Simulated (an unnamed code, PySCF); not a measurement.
Complex: C2H4 (SMILES C=C) (first 6 atoms) with C2H2 (SMILES C#C); geometry from B3LYP-D3(BJ)/def2-TZVP, rigid monomers moved along the line of their centres of mass till C2···H9 is 3.87 Å.
(charge 0, multiplicity 1):
```json
[
 {"atom": "C", "x (Å)": "-0.3878", "y (Å)": "-0.5642", "z (Å)": "-0.4190"},
 {"atom": "C", "x (Å)": "0.3435", "y (Å)": "0.5412", "z (Å)": "-0.4330"},
 {"atom": "H", "x (Å)": "0.0664", "y (Å)": "-1.5477", "z (Å)": "-0.4226"},
 {"atom": "H", "x (Å)": "-1.4705", "y (Å)": "-0.5308", "z (Å)": "-0.4056"},
 {"atom": "H", "x (Å)": "-0.1107", "y (Å)": "1.5247", "z (Å)": "-0.4318"},
 {"atom": "H", "x (Å)": "1.4262", "y (Å)": "0.5077", "z (Å)": "-0.4487"},
 {"atom": "C", "x (Å)": "0.0397", "y (Å)": "0.0198", "z (Å)": "4.4549"},
 {"atom": "C", "x (Å)": "0.0551", "y (Å)": "0.0281", "z (Å)": "5.6523"},
 {"atom": "H", "x (Å)": "0.0272", "y (Å)": "0.0111", "z (Å)": "3.3896"},
 {"atom": "H", "x (Å)": "0.0677", "y (Å)": "0.0368", "z (Å)": "6.7147"}
]
```

Counterpoise-corrected where a basis set is named; no monomer relaxation.

Cores are frozen in the correlated methods. CBS(a, b) extrapolates the correlation energy as X⁻³ and adds the Hartree–Fock energy of set b.

Codes used: the unnamed code with Gaussian orbitals; PySCF for the dispersion terms. Each number belongs to the level named beside it.

PBE/def2-TZVPPD gives -0.55 kcal/mol for the interaction energy.

Question: How do the other levels lie against it? Give each less PBE: PBE-D3(BJ)/def2-TZVPPD, r2SCAN/def2-TZVPPD, B3LYP/def2-TZVPPD, wB97M-V/def2-TZVPPD, MP2/CBS(aug-cc-pVDZ, aug-cc-pVTZ), MP2/CBS(aug-cc-pVDZ, aug-cc-pVTZ) + ΔCCSD(T)/aug-cc-pVDZ.

Answer: PBE-D3(BJ)/def2-TZVPPD -0.22; r2SCAN/def2-TZVPPD 0.05; B3LYP/def2-TZVPPD 0.18; wB97M-V/def2-TZVPPD -0.12; MP2/CBS(aug-cc-pVDZ, aug-cc-pVTZ) -0.15; MP2/CBS(aug-cc-pVDZ, aug-cc-pVTZ) + ΔCCSD(T)/aug-cc-pVDZ -0.11 kcal/mol. 2 of 6 lie above PBE; the widest gap is to PBE-D3(BJ)/def2-TZVPPD.
